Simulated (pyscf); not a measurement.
This saddle point was located with ωB97X-D3(BJ)/def2-SVP in PySCF.

```xyz
12

O      0.2950    -0.4948     1.1469
Hf     0.0331     0.8893    -0.3655
Cl     2.2158     1.7085    -0.0827
Cl    -1.1209     2.9479    -0.4382
Cl     0.0229    -0.1634    -2.4501
H      0.5174    -1.2956     2.0075
O     -1.8429     0.0816     0.3984
Si    -1.2558    -1.1019     1.6577
H     -2.7544     0.3718     0.2817
H     -0.0853    -1.9429     2.6377
H     -1.9409    -0.5296     2.8375
H     -1.7936    -2.3535     1.0840
```
Charge 0, spin multiplicity 1.

Surface: singlet, charge 0. Lowest wavenumbers (cm⁻¹): 1561i, 7, 55, 90, 105.

Which two sides does it connect, and which bonds change?

HO–SiH₃ + HO–Hf(Cl)(Cl)–Cl ⇌ HO–SiH₂–O–Hf(Cl)(Cl)–Cl + H₂, a multi-bond step read from left to right: H–O, Hf–O, H–Si broken and Hf–O, H–H, O–Si formed. At ωB97M-D3(BJ)/def2-TZVP it lies +12.5 kcal/mol from the left side and +38.1 kcal/mol from the right (each side as separated species at the lowest structures found; the hafnium product keeps a small imaginary mode of 27i cm⁻¹, so it is not a strict minimum). On the reactant side the descent ends in an adduct with a Hf–O contact, 19.7 kcal/mol under the separated species and 27.3 kcal/mol under the saddle at ωB97X-D3(BJ)/def2-TZVP. On the product side the descent ends in an adduct of H₂ and the hafnium product, 1.3 kcal/mol under the separated species and 40.5 kcal/mol under the saddle at ωB97X-D3(BJ)/def2-TZVP. What is counted as formed (Hf–O) is already present as a longer contact in the reactant adduct; forming that adduct is a step of its own. What is counted as broken (Hf–O) persists as a longer contact inside the hafnium product, also once H₂ has left. At the saddle there is also a short H–Si contact that neither side keeps. At ωB97X-D3(BJ)/def2-TZVP the barrier from the zero used here is 7.5 kcal/mol. HO–SiH₂–O–Hf(Cl)(Cl)–Cl is closed into a ring by a dative contact from the hydroxyl O to Hf, which also holds Si close to Hf. One saddle was located; it need not be the lowest between these sides. Elements past Kr carry the def2 core potentials, without spin-orbit coupling.
